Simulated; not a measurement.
Input for the program: FCI/cc-pVDZ on BH3 (SMILES B), a point of a bond scan (R = 3.806 Å).

Input:
```yaml
crystal:
  periodic: [false, false, false]
  atoms:
    - {symbol: B, position_ang: [0.00000000, 0.00000000, 0.00000000]}
    - {symbol: H, position_ang: [-0.40724080, 3.78426736, -0.00462426]}
    - {symbol: H, position_ang: [-0.96039555, -0.70151079, -0.01499152]}
    - {symbol: H, position_ang: [1.08765831, -0.48107276, 0.01643660]}
basis:
  gaussian:
    orbitals: cc-pVDZ
magnetization: {spin_polarized: false}
correlation: {method: fci, electrons: outside_noble_gas}
```

It printed:

```
WARN dft: RAYON_NUM_THREADS=1 ignored (pool sized by the plan → 1); use --threads N
Functional definition: HF
integrals: 0.01 GiB planned
491 factors; integrals over basis functions are off by at most 1.8e-7 eV
mean field: 0.05 GiB planned
mean field evaluation 1: about -707.2197 eV, gradient 1.8e1 eV
mean field evaluation 2: about -707.2193 eV, gradient 1.8e1 eV
mean field evaluation 4: about -710.4208 eV, gradient 3.4e0 eV
mean field evaluation 8: about -710.5063 eV, gradient 2.9e-4 eV
mean field evaluation 16: about -708.8211 eV, gradient 5.3e-5 eV
mean field -710.50632941 eV, -26.1106260072 hartree, gradient 4.1e-7 eV, S^2 0.000000; 2 other end points of the search recorded, 0 dependent functions left out; unrestricted orbitals would lower it
mean field evaluation 32: about -714.3393 eV, gradient 1.1e-3 eV
determinant -710.50632941 eV, -26.1106260072 hartree, with singles and doubles -715.69110540 eV, -26.3011630105 hartree
determinant -708.82110482 eV, -26.0486951458 hartree, with singles and doubles -714.85522506 eV, -26.2704449748 hartree
unrestricted determinant -714.33912225 eV, -26.2514785464 hartree, S^2 0.9967
1 core orbitals not correlated
reference -710.50632941 eV, -26.1106260072 hartree; 3, 3 occupied and 25, 25 virtual orbitals, 491 factors
configuration interaction: 0.88 GiB planned
state -716.74721282 eV, -26.3399742426 hartree
Total energy: -716.74721282 eV, -26.3399742426 hartree
```

The calculation finished and met its thresholds.

Cost: about 9 core-seconds (a rough figure).
